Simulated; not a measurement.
Harmonic frequencies (cm⁻¹) at PBE0-D4/def2-TZVP from the program: 194, 338, 372, 649, 853, 897, 951, 1050, 1089, 1157, 1163, 1297, 1390, 1526, 2711, 3104, 3142, 3194.

Each molecule was computed in one conformer, which needn't be the lowest.

(1) Which molecule is it?
A. `C1OCS1`
B. `OCC=S`
C. `C=C(O)S`
D. `SC1CO1`

Answers

(1) D.

Wall-clock times of runs on species here: PBE0-D4/def2-TZVP vibrational analysis (4 runs), 35 s to 1.7 min each. They ran on 2 threads of Arm Neoverse V1 or Intel Xeon Platinum 8581C. Shared hosts; development build.
